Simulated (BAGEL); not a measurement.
**C3H4FS− (SMILES C/C=C(/F)[S-]) at HF/6-31G(d) (density fitting with qzvpp-jkfit, spherical functions)**

What is the energy change on altering one bond length of C3H4FS− at HF/6-31G* (density fitting with qzvpp-jkfit, spherical functions)? 

The calculation is run with BAGEL 1.2.2.

1 further run of the same task is left out (set aside as unsound or not needed).

## (1) The molecule

C3H4FS− has 9 atoms, charge -1, and is taken as a singlet. As SMILES, `C/C=C(/F)[S-]`. Geometry: relaxed at GFN2-xTB.

Bond lengths: C1–C2 1.498 Å, C2–C3 1.342 Å, C3–F4 1.402 Å, C3–S5 1.684 Å, C1–H6 1.091 Å, C1–H7 1.093 Å, C1–H8 1.093 Å, C2–H9 1.082 Å. Some angles: C1–C2–C3 122.0°, C2–C3–F4 114.6°, C2–C3–S5 128.7°, F4–C3–S5 116.6°, C1–C2–H9 118.5°, C3–C2–H9 119.5°, C2–C1–H6 110.9°, C2–C1–H7 110.8°, C2–C1–H8 110.8°, H6–C1–H7 108.7°.

## (2) A single-point energy at HF/6-31G(d) (density fitting with qzvpp-jkfit, spherical functions)

File input.json:

```json
{ "bagel" : [

{
  "title" : "molecule",
  "basis" : "6-31gs.json",
  "df_basis" : "qzvpp-jkfit",
  "angstrom" : "true",
  "geometry" : [
    { "atom" : "C", "xyz" : [      -0.782350,      -0.836070,      -0.254870 ] },
    { "atom" : "C", "xyz" : [       0.246830,      -0.087470,       0.534620 ] },
    { "atom" : "C", "xyz" : [       0.823650,       1.032500,       0.070800 ] },
    { "atom" : "F", "xyz" : [       1.764370,       1.606980,       0.936420 ] },
    { "atom" : "S", "xyz" : [       0.565170,       1.822560,      -1.394050 ] },
    { "atom" : "H", "xyz" : [      -1.122580,      -1.718710,       0.287810 ] },
    { "atom" : "H", "xyz" : [      -0.377620,      -1.151570,      -1.219740 ] },
    { "atom" : "H", "xyz" : [      -1.645750,      -0.201140,      -0.469180 ] },
    { "atom" : "H", "xyz" : [       0.528290,      -0.467070,       1.508200 ] }
  ]
},

{
  "title" : "hf",
  "charge" : -1
},

{
  "title" : "print",
  "file" : "orbitals.molden",
  "orbitals" : "true"
}

]}
```

The basis set 6-31G* is read from a file made from the Basis Set Exchange's data (not shown).

Run with:

```console
$ BAGEL_NUM_THREADS=1 BAGEL input.json > input.out
```

Log:

```text
* using 1 threads per process

  ===============================================================
  ===============================================================

  *** Geometry ***

  { "atom" : "C", "xyz" : [     -1.478427,     -1.579943,     -0.481634 ] },
  { "atom" : "C", "xyz" : [      0.466441,     -0.165294,      1.010285 ] },
  { "atom" : "C", "xyz" : [      1.556473,      1.951142,      0.133793 ] },
  { "atom" : "F", "xyz" : [      3.334176,      3.036752,      1.769577 ] },
  { "atom" : "S", "xyz" : [      1.068017,      3.444139,     -2.634373 ] },
  { "atom" : "H", "xyz" : [     -2.121369,     -3.247891,      0.543882 ] },
  { "atom" : "H", "xyz" : [     -0.713598,     -2.176152,     -2.304975 ] },
  { "atom" : "H", "xyz" : [     -3.110017,     -0.380100,     -0.886622 ] },
  { "atom" : "H", "xyz" : [      0.998323,     -0.882634,      2.850085 ] },

  Number of auxiliary basis functions:      502

  Since a DF basis is specified, we compute 2- and 3-index integrals:
    o Being stored without compression. Storage requirement is 0.027 GB

  Number of basis functions:       82
  Number of electrons      :       47

    * METHOD: MOLECULE                             0.27

  *** RHF ***

  === Nuclear Repulsion ===
   207.3591636403

      * DIIS with orbital gradients will be used.

  === RHF iteration (6-31gs.json) ===
      0       -612.70467944          0.01603469           0.07
      1       -612.83749702          0.00821865           0.07
      2       -612.86919243          0.00179260           0.07
      3       -612.87141625          0.00055050           0.07
      4       -612.87161627          0.00012350           0.07
      5       -612.87163955          0.00004343           0.07
      6       -612.87164247          0.00001837           0.07
      7       -612.87164295          0.00000420           0.07
      8       -612.87164297          0.00000170           0.07
      9       -612.87164298          0.00000084           0.07
     10       -612.87164298          0.00000029           0.07
     11       -612.87164298          0.00000012           0.07
     12       -612.87164298          0.00000004           0.07
     13       -612.87164298          0.00000002           0.07
     14       -612.87164298          0.00000001           0.07
    * SCF iteration converged.

    * Permanent dipole moment:
           (    0.397275,     1.242612,    -0.929280) a.u.

    * METHOD: HF                                   1.19

    * METHOD: PRINT                                0.02

  ===============================================================
```

Wall time 1.6 s (1 thread of Arm Neoverse V1, shared host); peak memory 0.12 GiB.

## (3) The distorted shape at the same level

File job.json:

```json
{ "bagel": [

{
  "title": "molecule",
  "basis": "6-31gs.json",
  "df_basis": "qzvpp-jkfit",
  "angstrom": true,
  "geometry": [
    { "atom": "C", "xyz": [      -0.824559,      -0.779144,      -0.400872 ] },
    { "atom": "C", "xyz": [       0.204621,      -0.030544,       0.388618 ] },
    { "atom": "C", "xyz": [       0.781441,       1.089426,      -0.075202 ] },
    { "atom": "F", "xyz": [       1.722161,       1.663906,       0.790418 ] },
    { "atom": "S", "xyz": [       0.522961,       1.879486,      -1.540052 ] },
    { "atom": "H", "xyz": [      -1.164789,      -1.661784,       0.141808 ] },
    { "atom": "H", "xyz": [      -0.419829,      -1.094644,      -1.365742 ] },
    { "atom": "H", "xyz": [      -1.687959,      -0.144214,      -0.615182 ] },
    { "atom": "H", "xyz": [       0.528290,      -0.467070,       1.508200 ] }
  ]
},

{ "title": "hf", "charge": -1 },

{ "title": "print", "file": "orbitals.molden", "orbitals": true }

]}
```

The basis set 6-31G* is read from a file made from the Basis Set Exchange's data (not shown).

Run with:

```console
$ BAGEL_NUM_THREADS=1 BAGEL job.json > job.out
```

Log:

```text
* using 1 threads per process

  ===============================================================
  ===============================================================

  *** Geometry ***

  { "atom" : "C", "xyz" : [     -1.558191,     -1.472369,     -0.757538 ] },
  { "atom" : "C", "xyz" : [      0.386678,     -0.057720,      0.734382 ] },
  { "atom" : "C", "xyz" : [      1.476709,      2.058717,     -0.142111 ] },
  { "atom" : "F", "xyz" : [      3.254413,      3.144327,      1.493674 ] },
  { "atom" : "S", "xyz" : [      0.988253,      3.551714,     -2.910276 ] },
  { "atom" : "H", "xyz" : [     -2.201132,     -3.140317,      0.267978 ] },
  { "atom" : "H", "xyz" : [     -0.793362,     -2.068577,     -2.580878 ] },
  { "atom" : "H", "xyz" : [     -3.189780,     -0.272525,     -1.162525 ] },
  { "atom" : "H", "xyz" : [      0.998323,     -0.882634,      2.850085 ] },

  Number of auxiliary basis functions:      502

  Since a DF basis is specified, we compute 2- and 3-index integrals:
    o Being stored without compression. Storage requirement is 0.027 GB

  Number of basis functions:       82
  Number of electrons      :       47

    * METHOD: MOLECULE                             0.27

  *** RHF ***

  === Nuclear Repulsion ===
   206.6431383225

      * DIIS with orbital gradients will be used.

  === RHF iteration (6-31gs.json) ===
      0       -612.68986837          0.01594609           0.07
      1       -612.82358622          0.00806483           0.07
      2       -612.85483767          0.00180632           0.06
      3       -612.85713147          0.00055120           0.07
      4       -612.85733410          0.00012690           0.06
      5       -612.85735795          0.00004491           0.07
      6       -612.85736090          0.00001932           0.07
      7       -612.85736139          0.00000403           0.07
      8       -612.85736141          0.00000172           0.06
      9       -612.85736141          0.00000078           0.06
     10       -612.85736141          0.00000031           0.07
     11       -612.85736141          0.00000011           0.08
     12       -612.85736141          0.00000004           0.07
     13       -612.85736141          0.00000002           0.07
     14       -612.85736141          0.00000001           0.06
    * SCF iteration converged.

    * Permanent dipole moment:
           (    0.421194,     1.207967,    -0.843444) a.u.

    * METHOD: HF                                   1.20

    * METHOD: PRINT                                0.02

  ===============================================================
```

Wall time 1.6 s (1 thread of Arm Neoverse V1, shared host); peak memory 0.12 GiB.

## (4) Summary of results

Level: HF/6-31G* (density fitting with qzvpp-jkfit, spherical functions).

| quantity | value |
| --- | --- |
| first shape: total energy | -612.87164 Eh |
| first shape: HOMO energy | -2.23 eV |
| first shape: LUMO energy | 10.18 eV |
| first shape: HOMO–LUMO gap (to an unbound level, set by the basis) | 12.41 eV |
| distorted shape: total energy | -612.85736 Eh |
| distorted shape: HOMO energy | -2.30 eV |
| distorted shape: LUMO energy | 10.14 eV |
| distorted shape: HOMO–LUMO gap (to an unbound level, set by the basis) | 12.44 eV |
| energy change with the C2–H9 bond stretched from 1.082 to 1.245 Å | 0.389 eV |

With the C2–H9 bond stretched from 1.082 to 1.245 Å the energy rises by 0.39 eV (9.0 kcal/mol). The first shape isn't relaxed at this level, so the change isn't measured from a minimum.
